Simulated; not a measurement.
Breaking the C2–S3 bond in COS (SMILES O=C=S) (multiplicity 1 held, fragments rigid). Energies count from the point at 1.562 Å.
Geometry at that point (charge 0, multiplicity 1):
```xyz
3

O      0.000     0.000    -1.680
C      0.000     0.000    -0.525
S      0.000     0.000     1.037
```

U- levels take the lowest unrestricted solution at each point, which mixes spins at long bonds. Active spaces are followed from a long bond inwards. Levels need not reach the same state.

Cores are frozen in the correlated methods.

Programs: an electronic-structure code.

Task: Estimate the energy at R = 4.999 Å that U-MP2/cc-pV(D+d)Z returns for this input.

Result: 86.2 kcal/mol

Task: What is the computed energy at R = 4.999 Å (FIC-MRCISD on CASSCF(6,5)/cc-pV(D+d)Z)?

Result: 96.0 kcal/mol

Task: Estimate the energy at R = 4.999 Å that FIC-MRCISD+Q on CASSCF(6,5)/cc-pV(D+d)Z returns for this input.

Result: 98.5 kcal/mol

Doubts at one or more of the structures used: a spin-contaminated determinant (U-MP2/cc-pV(D+d)Z).
